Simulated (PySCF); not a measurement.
# MP2/SBKJC (core potential) run of H2S (hydrogen sulfide)

Aim: the vertical singlet–triplet gap of H2S (hydrogen sulfide) at MP2/SBKJC (core potential), from 2 runs. Input form: a Python script.

The calculation is run with PySCF 2.14.0.

8 further runs of the same task are left out: 8 set aside as unsound or not needed.

### Step 1. Starting point

H2S: 3 atoms, total charge 0, spin state singlet. As SMILES, `S`. The shape is that of a PBE0-D4/def2-TZVP optimisation.

Bond lengths: S1–H2 1.341 Å, S1–H3 1.341 Å. Angles: H2–S1–H3 92.3°.

### Step 2. A single-point energy at MP2/SBKJC (core potential)

Input file job.py:

```python
from pyscf import gto, mp

mol = gto.Mole()
mol.atom = '''
S      0.936359    -0.530257     0.460904
H      0.185004     1.885380     0.306892
H     -1.121363    -1.355123    -0.767796
'''
mol.max_memory = 1860
mol.verbose = 4
mol.unit = 'bohr'
mol.ecp = {'S': 'sbkjc'}
mol.charge = 0
mol.basis = 'sbkjc'
mol.build()

mf = mol.RHF()
mf.conv_tol = 1e-10
mf.kernel()
if not mf.converged:
    mf = mf.newton().run(mf.mo_coeff, mf.mo_occ)

pt = mp.MP2(mf).run()
e_tot = pt.e_tot
print('Final energy', e_tot)
```

The run is started by

```bash
$ OMP_NUM_THREADS=1 python job.py
```

Log:

```text
PySCF version 2.14.0

[INPUT] num. atoms = 3
[INPUT] num. electrons = 8
[INPUT] charge = 0
[INPUT] spin (= nelec alpha-beta = 2S) = 0
[INPUT] symmetry False subgroup None
[INPUT] Mole.unit = bohr
[INPUT] Symbol           X                Y                Z      unit          X                Y                Z       unit  Magmom
[INPUT]  1 S      0.495499844040  -0.280599920331   0.243899893222 AA    0.936359000000  -0.530257000000   0.460904000000 Bohr   0.0
[INPUT]  2 H      0.097899900729   0.997700129924   0.162400252614 AA    0.185004000000   1.885380000000   0.306892000000 Bohr   0.0
[INPUT]  3 H     -0.593399744769  -0.717100209594  -0.406300145836 AA   -1.121363000000  -1.355123000000  -0.767796000000 Bohr   0.0

nuclear repulsion = 5.00813214455778
number of shells = 8
number of NR pGTOs = 22
number of NR cGTOs = 12
basis = sbkjc
ecp = {'S': 'sbkjc'}

******** <class 'pyscf.scf.hf.RHF'> ********
method = RHF
initial guess = minao
damping factor = 0
level_shift factor = 0
DIIS = <class 'pyscf.scf.diis.CDIIS'>
diis_start_cycle = 1
diis_space = 8
diis_damp = 0
SCF conv_tol = 1e-10
SCF conv_tol_grad = None
SCF max_cycles = 50
direct_scf = True
direct_scf_tol = 1e-13
Set gradient conv threshold to 1e-05
Initial guess from minao.
init E= -10.3565668311577
  HOMO = -0.170438616023194  LUMO = 0.195603176681145  gap/eV = 9.96050
cycle= 1 E= -11.0407624711553  delta_E= -0.684  |g|= 0.136  |ddm|= 2.07
  HOMO = -0.401319278267087  LUMO = 0.165061695264779  gap/eV = 15.41201
cycle= 2 E= -11.0503709734369  delta_E= -0.00961  |g|= 0.0216  |ddm|= 0.252
  HOMO = -0.386582821697448  LUMO = 0.180422732421812  gap/eV = 15.42901
cycle= 3 E= -11.0506581771427  delta_E= -0.000287  |g|= 0.00454  |ddm|= 0.0523
  HOMO = -0.389610341738097  LUMO = 0.1795819060636  gap/eV = 15.48851
cycle= 4 E= -11.0506715859687  delta_E= -1.34e-05  |g|= 0.00127  |ddm|= 0.0108
  HOMO = -0.389366323326639  LUMO = 0.179881776260138  gap/eV = 15.49003
cycle= 5 E= -11.0506729035436  delta_E= -1.32e-06  |g|= 0.000138  |ddm|= 0.0039
  HOMO = -0.389387337743552  LUMO = 0.179889846102551  gap/eV = 15.49082
cycle= 6 E= -11.0506729190827  delta_E= -1.55e-08  |g|= 1.3e-05  |ddm|= 0.00058
  HOMO = -0.389385853777822  LUMO = 0.179888644934026  gap/eV = 15.49075
cycle= 7 E= -11.0506729192009  delta_E= -1.18e-10  |g|= 9.85e-07  |ddm|= 4.89e-05
  HOMO = -0.389385854350055  LUMO = 0.179888823834301  gap/eV = 15.49075
cycle= 8 E= -11.0506729192018  delta_E= -8.67e-13  |g|= 2.05e-07  |ddm|= 4.36e-06
  HOMO = -0.389385855807455  LUMO = 0.179888763728035  gap/eV = 15.49075
Extra cycle  E= -11.0506729192018  delta_E= -1.42e-14  |g|= 6.25e-08  |ddm|= 4.51e-07
converged SCF energy = -11.0506729192018

******** <class 'pyscf.mp.mp2.RMP2'> ********
nocc = 4, nmo = 12
E(RMP2) = -11.0997961229961  E_corr = -0.0491232037943251
E(SCS-RMP2) = -11.1049809958268  E_corr = -0.0543080766249792
E_corr(same-spin) = -0.00535357837870498
E_corr(oppo-spin) = -0.0437696254156201
Final energy -11.099796122996123
```

Run time: 0.87 s. Hardware: 1 thread of Arm Neoverse V1, shared host; peak memory 0.12 GiB.

### Step 3. The triplet, same level

Input file mol.xyz:

```xyz
3

S      0.495500    -0.280600     0.243900
H      0.097900     0.997700     0.162400
H     -0.593400    -0.717100    -0.406300
```

Input file calc.py:

```python
from pyscf import gto, scf, mp

system = gto.M(
    atom='mol.xyz',
    ecp={'S': 'sbkjc'},
    charge=0,
    spin=2,
    verbose=4,
    basis='sbkjc',
    max_memory=1860,
)

mf = scf.UHF(system)
mf.conv_tol = 1e-10
mf.kernel()
if not mf.converged:
    mf = mf.newton().run(mf.mo_coeff, mf.mo_occ)

pt = mp.MP2(mf).run()
energy = pt.e_tot
print('Final energy', energy)
```

The run is started by

```bash
$ OMP_NUM_THREADS=1 python calc.py
```

Log:

```text
PySCF version 2.14.0

[INPUT] num. atoms = 3
[INPUT] num. electrons = 8
[INPUT] charge = 0
[INPUT] spin (= nelec alpha-beta = 2S) = 2
[INPUT] symmetry False subgroup None
[INPUT] Mole.unit = angstrom
[INPUT] Symbol           X                Y                Z      unit          X                Y                Z       unit  Magmom
[INPUT]  1 S      0.495500000000  -0.280600000000   0.243900000000 AA    0.936359294722  -0.530257150553   0.460904201781 Bohr   0.0
[INPUT]  2 H      0.097900000000   0.997700000000   0.162400000000 AA    0.185004187595   1.885379754479   0.306891522629 Bohr   0.0
[INPUT]  3 H     -0.593400000000  -0.717100000000  -0.406300000000 AA   -1.121363482317  -1.355122603926  -0.767795724411 Bohr   0.0

nuclear repulsion = 5.00813181249824
number of shells = 8
number of NR pGTOs = 22
number of NR cGTOs = 12
basis = sbkjc
ecp = {'S': 'sbkjc'}

[... 20 lines left out ...]
WARN: HOMO 0.195603105898638 >= LUMO -0.170438608364092
[... 54 lines left out ...]
converged SCF energy = -10.817690780925  <S^2> = 2.0129966  2S+1 = 3.0086519
[... 1 line left out ...]
******** <class 'pyscf.mp.ump2.UMP2'> ********
nocc = (np.int64(5), np.int64(3)), nmo = (12, 12)
E(UMP2) = -10.8551467851195  E_corr = -0.0374560041945361
E(SCS-UMP2) = -10.8590560036502  E_corr = -0.0413652227252425
E_corr(same-spin) = -0.00413305650946254
E_corr(oppo-spin) = -0.0333229476850736
Final energy -10.855146785119528
```

Run time: 0.87 s. Hardware: 1 thread of Arm Neoverse V1, shared host; peak memory 0.12 GiB.

### Step 4. Summary of results

At MP2/SBKJC (core potential):

| quantity | value |
| --- | --- |
| singlet: total energy | -11.09980 Eh |
| singlet: dipole moment (Hartree–Fock density) | 2.06 D |
| singlet: HOMO energy (Hartree–Fock orbitals) | -10.60 eV |
| singlet: LUMO energy (Hartree–Fock orbitals) | 4.90 eV |
| singlet: HOMO–LUMO gap (Hartree–Fock orbitals) | 15.49 eV |
| singlet: correlation energy | -49.1 mEh |
| triplet: total energy | -10.85515 Eh |
| triplet: dipole moment (Hartree–Fock density) | 1.30 D |
| triplet: HOMO energy (Hartree–Fock orbitals) (highest over α and β) | -3.59 eV |
| triplet: LUMO energy (Hartree–Fock orbitals) (lowest over α and β) | -0.86 eV |
| triplet: correlation energy | -37.5 mEh |
| triplet: ⟨S²⟩ of the reference determinant | 2.013 |
| vertical energy of the triplet above the singlet | 6.657 eV |

At this shape the triplet lies 6.66 eV (642 kJ/mol) above the singlet.
